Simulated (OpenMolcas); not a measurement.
# doublet CO+, step by step

We compute the energy (UHF/STO-3G), then the energy (CASSCF(5,5)/STO-3G), then the energy (CASPT2(5,5)/STO-3G), then the energy (SC-NEVPT2(5,5)/STO-3G), then a single-point energy (MRCI(5,5)/STO-3G) of doublet CO+. 

The calculation is run with OpenMolcas 26.06.

## 1. The molecule

CO+: 2 atoms, total charge +1, spin state doublet. SMILES of the parent species: `[C-]#[O+]`. The shape is that of a PBE0-D4/def2-TZVP optimisation. That shape belongs to the parent species and isn't relaxed for this state.

Bond lengths: C1–O2 1.123 Å.

## 2. A single-point energy at UHF/STO-3G (run 1)

Contents of geom.xyz:

```xyz
2

C      0.479900    -0.155100     0.247200
O     -0.479900     0.155100    -0.247200
```

Contents of step1.input:

```
* CO Hartree-Fock

&GATEWAY
 BasLib=$CurrDir
 Coord=geom.xyz
 Basis=STO-3G
 Group=NoSym

&SEWARD

&SCF
 UHF
 Charge=1
 Spin=2
 Scramble=0.25
 PrOrbitals=1 1
```

The basis set STO-3G is read from a file made from the Basis Set Exchange's data (not shown).

The run is started by

```sh
export MOLCAS_MEM=1860
pymolcas step1.input > step1.log
```

Log, cut to the lines that bear on the results:

```text
--- Start Module: gateway ---
[...]
--- Stop Module: gateway /rc=_RC_ALL_IS_WELL_ ---
--- Start Module: seward ---
[...]
      Basis functions           10
--- Stop Module: seward /rc=_RC_ALL_IS_WELL_ ---
--- Start Module: scf ---
[...]
       Convergence after  21 Iterations
[...]
::    Total SCF energy                               -110.8182962923
[...]
      Total spin, S                                     0.6751053907
[...]
      Total electronic charge=   13.000000
      Total            charge=    1.000000
[...]
      Dipole Moment (debye):
      Origin of the operator (angstrom)=   -0.0685    0.0221   -0.0353
                   X=  2.1537E+00               Y= -6.9606E-01               Z=  1.1094E+00           Total=  2.5206E+00
      Center of Charge (angstrom)
[...]
--- Stop Module: scf /rc=_RC_ALL_IS_WELL_ ---
[...]
```

Wall time 1.9 s (1 thread of Arm Neoverse V1, shared host); peak memory 0.37 GiB.

## 3. A single-point energy at CASSCF(5,5)/STO-3G (run 2)

geom.xyz is that of step 2.

Contents of step2.input:

```
&GATEWAY
  BasLib=$CurrDir
  Coord=geom.xyz
  Basis=STO-3G
  Group=NoSym

&SEWARD

&RASSCF
  FileOrb=$CurrDir/step1.UnaOrb
  Spin=2
  Nactel=5 0 0
  Inactive=4
  Ras2=5
  OrbListing=Nothing
```

The basis set STO-3G is read from a file made from the Basis Set Exchange's data (not shown).

The run is started by

```sh
export MOLCAS_MEM=1860
pymolcas step2.input > step2.log
```

Log, cut to the lines that bear on the results:

```text
--- Start Module: gateway ---
[...]
--- Stop Module: gateway /rc=_RC_ALL_IS_WELL_ ---
--- Start Module: seward ---
[...]
      Basis functions           10
--- Stop Module: seward /rc=_RC_ALL_IS_WELL_ ---
--- Start Module: rasscf ---
[...]
      Number of active orbitals                  5
[...]
      Spin quantum number                      0.5
[...]
      Active orbitals                            5
[...]
      Number of CSFs                            75
[...]
      Number of root(s) required                 1
[...]
      Convergence after  8 iterations
[...]
      printout of CI-coefficients larger than  0.05 for root  1
      energy=    -110.910402
      conf/sym  11111     Coeff  Weight
             1  22u00  -0.94384 0.89084
             6  2udu0  -0.12169 0.01481
             9  u2d0u   0.12169 0.01481
            16  2uud0  -0.05591 0.00313
            19  u2u0d   0.05591 0.00313
            30  20u20  -0.14487 0.02099
[...]
      Natural orbitals and occupation numbers for root  1
      sym 1:   1.906452   1.906452   1.000000   0.093548   0.093548
      ************************************************************************************************************************
      *                                                    Final results                                                     *
[...]
::    RASSCF root number  1 Total energy:   -110.91040175
[...]
      Total electronic charge=   13.000000
      Total            charge=    1.000000
[...]
      Dipole Moment (debye):
      Origin of the operator (angstrom)=   -0.0685    0.0221   -0.0353
                   X=  2.0174E+00               Y= -6.5202E-01               Z=  1.0392E+00           Total=  2.3612E+00
      Center of Charge (angstrom)
[...]
--- Stop Module: rasscf /rc=_RC_ALL_IS_WELL_ ---
[...]
```

It took 1.8 s on 1 thread of Arm Neoverse V1, shared host; peak memory 0.37 GiB.

## 4. The energy at CASPT2(5,5)/STO-3G (run 3)

geom.xyz is that of step 3.

Contents of step3.input:

```
>>> EXPORT MOLCAS_PRINT=2

&gateway
  baslib=$CurrDir
  coord=geom.xyz
  basis=STO-3G
  group=NoSym

&seward

&rasscf
  fileorb=$CurrDir/step2.RasOrb
  spin=2
  nactel=5 0 0
  inactive=4
  ras2=5
  orblisting=Nothing

&caspt2
  imaginary=0.1
  frozen=2
```

The basis set STO-3G is read from a file made from the Basis Set Exchange's data (not shown).

The run is started by

```sh
export MOLCAS_MEM=1860
pymolcas step3.input > step3.log
```

Log:

```text
--- Start Module: gateway ---

                                              &GATEWAY

                       available to each process: 1.9 GB of memory, 1 thread

 Basis Set     1 Label: C.STO-3G
 Basis set is read from library:.
 basistype.tbl is not found

 Basis Set     2 Label: O.STO-3G
 Basis set is read from library:.
 basistype.tbl is not found

++    Symmetry information:
      ---------------------

                    Character Table for C1

                             E
                    a        1  x, y, xy, Rz, z, xz, Ry, yz, Rx, I
--

++    Basis set information:
      ----------------------

      Basis set label: C.STO-3G.........

      Electronic valence basis set:
      ------------------
      Associated Effective Charge   6.000000 au
      Associated Actual Charge      6.000000 au
      Nuclear Model: Point charge

      Shell  nPrim  nBasis  Cartesian Spherical Contaminant
         s       6       2        X
         p       3       1        X

      Basis set label: O.STO-3G.........

      Electronic valence basis set:
      ------------------
      Associated Effective Charge   8.000000 au
      Associated Actual Charge      8.000000 au
      Nuclear Model: Point charge

      Shell  nPrim  nBasis  Cartesian Spherical Contaminant
         s       6       2        X
         p       3       1        X
--

++    Molecular structure info:
      -------------------------

                    ************************************************
                    **** Cartesian Coordinates / bohr, angstrom ****
                    ************************************************

     Center  Label                x              y              z                     x              y              z
        1      C1               0.906880      -0.293097       0.467140              0.479900      -0.155100       0.247200
        2      O2              -0.906880       0.293097      -0.467140             -0.479900       0.155100      -0.247200
--

            Nuclear Potential Energy             22.61178329 au

--- Stop Module: gateway /rc=_RC_ALL_IS_WELL_ ---

--- Start Module: seward ---

                                              &SEWARD

                       available to each process: 1.9 GB of memory, 1 thread

               SEWARD will generate:
                  Multipole Moment integrals up to order  2
                  Kinetic Energy integrals
                  Nuclear Attraction integrals (point charge)
                  One-Electron Hamiltonian integrals
                  Velocity integrals
                  Orbital angular momentum around ( -0.1294   0.0418  -0.0667 )
                  Velocity quadrupole around ( -0.1294   0.0418  -0.0667 )
                  Two-Electron Repulsion integrals

                   Integrals are discarded if absolute value <: 1.00E-14
                   Integral cutoff threshold is set to       <: 1.00E-16

            Nuclear Potential Energy             22.61178329 au

      Basis set specifications :
      Symmetry species         a
      Basis functions           10

--- Stop Module: seward /rc=_RC_ALL_IS_WELL_ ---

--- Start Module: rasscf ---

                                              &RASSCF

                       available to each process: 1.9 GB of memory, 1 thread

      Header of the ONEINT file:
      --------------------------

      OrdInt status: non-squared

      Cartesian coordinates in angstrom:
      -----------------------------------------------------
      No.  Label        X            Y            Z
      -----------------------------------------------------
       1   C1         0.47990000  -0.15510000   0.24720000
       2   O2        -0.47990000   0.15510000  -0.24720000
      -----------------------------------------------------
      Nuclear repulsion energy =   22.61178329

++    Wave function specifications:
      -----------------------------

      Number of closed shell electrons           8
      Number of electrons in active shells       5
      Max number of holes in RAS1 space          0
      Max nr of electrons in RAS3 space          0
      Number of inactive orbitals                4
      Number of active orbitals                  5
      Number of secondary orbitals               1
      Spin quantum number                      0.5
      State symmetry                             1
--

++    Orbital specifications:
      -----------------------

      Symmetry species                           1
                                                 a
      Frozen orbitals                            0
      Inactive orbitals                          4
      Active orbitals                            5
      RAS1 orbitals                              0
      RAS2 orbitals                              5
      RAS3 orbitals                              0
      Secondary orbitals                         1
      Deleted orbitals                           0
      Number of basis functions                 10
--

++    CI expansion specifications:
      ----------------------------

      Number of CSFs                            75
      Number of determinants                   100
      Number of root(s) required                 1
      Root chosen for geometry opt.              1
      CI root used                               1

      highest root included in the CI            1
      max. size of the explicit Hamiltonian     75
--

++    Optimization specifications:
      ----------------------------

      RASSCF algorithm: Conventional
      Maximum number of macro iterations       200
      Maximum number of SX iterations          100
      Threshold for RASSCF energy            1.000E-08
      Threshold for max MO rotation          1.000E-01
      Threshold for max BLB element          1.000E-04
      Level shift parameter                  5.000E-01
      Make Quasi-Newton update
--

      The MO-coefficients are taken from the file:
      step2.RasOrb
      Title: RASSCF average (pseudo-natural) orbitals

      Total molecular charge    1.00

      ************************************************************************************************************************
      *                                            Wave function control section                                             *
      ************************************************************************************************************************

                                         RASSCF iterations: Energy and convergence statistics
                                         ----------------------------------------------------

          iter iter root      energy       change     param      element    value   shift minimum  type update hh:mm:ss
 Nr of preliminary CI iterations:   1
        1   1    3    1  -110.91040175    0.00E+00  -3.06E-06    3  10 1 -1.14E-05   0.07   0.00    SX    NO    0:00:00
        2   1    2    1  -110.91040175   -7.62E-11  -7.11E-07    4  10 1  2.44E-06   0.07   0.00    SX    NO    0:00:00
        3   1    2    1  -110.91040175   -6.03E-12  -5.10E-07    4  10 1  1.76E-06   0.07   0.00    SX    NO    0:00:00
        4   1    2    1  -110.91040175   -2.16E-12  -2.04E-07    4  10 1  6.99E-07   0.07   0.00    SX    NO    0:00:00
      Convergence after  4 iterations
        5   1    2    1  -110.91040175   -5.26E-13  -2.04E-07    4  10 1  3.67E-07   0.07   0.00    SX    NO    0:00:00

      ************************************************************************************************************************
                                                      Wave function printout:
                       occupation of active orbitals, and spin coupling of open shells (u,d: Spin up or down)
      ************************************************************************************************************************

      Note: transformation to natural orbitals
      has been made, which may change the order of the CSFs.

      printout of CI-coefficients larger than  0.05 for root  1
      energy=    -110.910402
      conf/sym  11111     Coeff  Weight
             1  22u00  -0.94384 0.89084
             6  2udu0  -0.12217 0.01493
             9  u2d0u   0.12217 0.01493
            16  2uud0  -0.05613 0.00315
            19  u2u0d   0.05613 0.00315
            30  20u20  -0.14587 0.02128
            35  ududu   0.06399 0.00409
            36  uduud   0.11083 0.01228
            41  02u02  -0.14587 0.02128
            43  uuddu  -0.06166 0.00380
            66  uuudd  -0.06889 0.00475

      Natural orbitals and occupation numbers for root  1
      sym 1:   1.906451   1.906451   1.000000   0.093549   0.093549

      ************************************************************************************************************************
      *                                                    Final results                                                     *
      ************************************************************************************************************************

++    Final optimization conditions:
      ------------------------------

      Average CI energy                            -110.91040175
      RASSCF energy for state  1                   -110.91040175
      Super-CI energy                                -0.00000000
      RASSCF energy change                           -0.00000000
      Max change in MO coefficients               3.398E-07
      Max non-diagonal density matrix element    -2.043E-07
      Maximum BLB matrix element                  3.670E-07
      (orbital pair   4,  10 in symmetry   1)
      Norm of electronic gradient            5.701E-07
--

      Final state energy(ies):
      ------------------------

::    RASSCF root number  1 Total energy:   -110.91040175
      Von Neumann Entropy (Root   1) =  1.04507

      Mulliken population analysis for root number:  1
      -----------------------------------------------

++    Molecular charges:
      ------------------

      Mulliken charges per centre
      ---------------------------

                C1      O2
      Total    5.2056  7.7944

      N-E      0.7944  0.2056

      Total electronic charge=   13.000000

      Total            charge=    1.000000
--

      Expectation values of various properties for root number:  1
      -----------------------------------------------------------

++    Molecular properties:
      ---------------------

      Charge (e):
                      =    1.0000
      Dipole Moment (debye):
      Origin of the operator (angstrom)=   -0.0685    0.0221   -0.0353
                   X=  2.0174E+00               Y= -6.5202E-01               Z=  1.0392E+00           Total=  2.3612E+00
      Center of Charge (angstrom)
                     X=    0.35153875               Y=   -0.11361461               Z=    0.18108018
      Quadrupole Moment (debye*angstrom):
      Origin of the operator (angstrom)=   -0.0685    0.0221   -0.0353
                  XX= -6.8283E+00              XY= -3.4830E-01              XZ=  5.5512E-01              YY= -7.7934E+00
                  YZ= -1.7941E-01              ZZ= -7.6200E+00
      In traceless form (debye*angstrom)
                  XX=  8.7843E-01              XY= -5.2245E-01              XZ=  8.3268E-01              YY= -5.6925E-01
                  YZ= -2.6912E-01              ZZ= -3.0918E-01
--

      Mulliken spin population analysis for root number:  1
      ---------------------------------------------------

++    Molecular charges:
      ------------------

      Mulliken spin population per centre
      ---------------------------

                C1      O2
      Total    1.1951 -0.1951

      Total electronic spin=    1.000000
--

      Average orbitals are written to the RASORB file
      Natural orbitals for root   1 are written to the RASORB.1 file
      Spin density orbitals for root   1 are written to the SPDORB.1 file

--- Stop Module: rasscf /rc=_RC_ALL_IS_WELL_ ---

--- Start Module: caspt2 ---

                                              &CASPT2

                       available to each process: 1.9 GB of memory, 1 thread

 ###############################################################################
 ###    WARNING: User changed nr of frozen orbitals.                         ###
 ###############################################################################

++    Wave function specifications:
      -----------------------------

      Number of closed shell electrons           4
      Number of electrons in active shells       5
      Max number of holes in RAS1 space          0
      Max number of electrons in RAS3 space      0
      Number of inactive orbitals                2
      Number of active orbitals                  5
      Number of secondary orbitals               1
      Spin quantum number                      0.5
      State symmetry                             1
      Number of CSFs                            75
      Number of CASSCF root(s) available         1
      CASPT2 state passed to geometry opt.       1
      A file JOBMIX will be created
      This is a CASSCF or RASSCF reference function
--

++    Orbital specifications:
      -----------------------

      Symmetry species                           1
                                                 a
      Frozen orbitals                            2
      Inactive orbitals                          2
      Active orbitals                            5
      Secondary orbitals                         1
      Deleted orbitals                           0
      Number of basis functions                 10
--

++    CASPT2 specifications:
      ----------------------

      Type of calculation                        SS-CASPT2
      Fock operator                              state-specific
      IPEA shift                                 0.25
      Real shift                                 0.00
      Imaginary shift                            0.10
      The input orbitals will be transformed to quasi-canonical
--

--------------------------------------------------------------------------------
 Estimated memory requirements:
  POLY3 :                   254030
  RHS:                      258503
  SIGMA :                   251000
  PRPCTL:                        0
 Available workspace:    232488736

++ CASPT2 computation for group   1

********************************************************************************
 Multi-State initialization phase begins for group   1
--------------------------------------------------------------------------------
********************************************************************************
 Compute H0 matrices for state    1
--------------------------------------------------------------------------------
--------------------------------------------------------------------------------
 H0 matrices have been computed.

********************************************************************************
  CASPT2 EQUATION SOLUTION
--------------------------------------------------------------------------------
 Invalid disk address                    -8
 I/O error in DaFile_checkarg
 Unit =                    45

--- Stop Module: caspt2 /rc=-6 ---

.########################.
.# Non-zero return code #.
.########################.

    Timing: Wall=1.55 User=1.13 System=0.41
```

It took 1.8 s on 1 thread of Arm Neoverse V1, shared host; peak memory 0.37 GiB.

The program stopped with an error.

## 5. A single-point energy at SC-NEVPT2(5,5)/STO-3G (run 4)

geom.xyz is that of step 4.

Contents of step4.inp:

```
>>> EXPORT MOLCAS_PRINT=2

&GATEWAY
  BASLIB=$CurrDir
  COORD=geom.xyz
  BASIS=STO-3G
  GROUP=NoSym

&SEWARD

&RASSCF
  FILEORB=$CurrDir/step2.RasOrb
  SPIN=2
  NACTEL=5 0 0
  INACTIVE=4
  RAS2=5
  ORBLISTING=Nothing

&CASPT2
  SC-NEVPT2
  FROZEN=2
```

The basis set STO-3G is read from a file made from the Basis Set Exchange's data (not shown).

The run is started by

```sh
export MOLCAS_MEM=1860
pymolcas step4.inp > step4.log
```

Log, cut to the lines that bear on the results:

```text
--- Start Module: gateway ---
[...]
--- Stop Module: gateway /rc=_RC_ALL_IS_WELL_ ---
[...]
      Basis functions           10
[...]
--- Start Module: rasscf ---
[...]
      Number of active orbitals                  5
[...]
      Spin quantum number                      0.5
[...]
      Active orbitals                            5
[...]
      Number of CSFs                            75
[...]
      Number of root(s) required                 1
[...]
      Convergence after  4 iterations
[...]
      printout of CI-coefficients larger than  0.05 for root  1
      energy=    -110.910402
      conf/sym  11111     Coeff  Weight
             1  22u00  -0.94384 0.89084
             6  2udu0  -0.12217 0.01493
             9  u2d0u   0.12217 0.01493
            16  2uud0  -0.05613 0.00315
            19  u2u0d   0.05613 0.00315
            30  20u20  -0.14587 0.02128
[...]
      Natural orbitals and occupation numbers for root  1
      sym 1:   1.906451   1.906451   1.000000   0.093549   0.093549
      ************************************************************************************************************************
      *                                                    Final results                                                     *
[...]
::    RASSCF root number  1 Total energy:   -110.91040175
[...]
      Total electronic charge=   13.000000
      Total            charge=    1.000000
[...]
      Dipole Moment (debye):
      Origin of the operator (angstrom)=   -0.0685    0.0221   -0.0353
                   X=  2.0174E+00               Y= -6.5202E-01               Z=  1.0392E+00           Total=  2.3612E+00
      Center of Charge (angstrom)
[...]
--- Stop Module: rasscf /rc=_RC_ALL_IS_WELL_ ---
--- Start Module: caspt2 ---
[...]
 ###    WARNING: User changed nr of frozen orbitals.                         ###
 ###############################################################################
[...]
      E2 (Variational):          -0.0399553942
[...]
      E2 (Variational):          -0.0394568492
      Total energy:            -110.9498586019
[...]
      Reference weight:           0.98518
[...]
::    SC-NEVPT2 Root  1     Total energy:   -110.94985860
[...]
--- Stop Module: caspt2 /rc=_RC_ALL_IS_WELL_ ---
[...]
```

Wall time 1.8 s (1 thread of Arm Neoverse V1, shared host); peak memory 0.37 GiB.

[end of part 1 of 2]
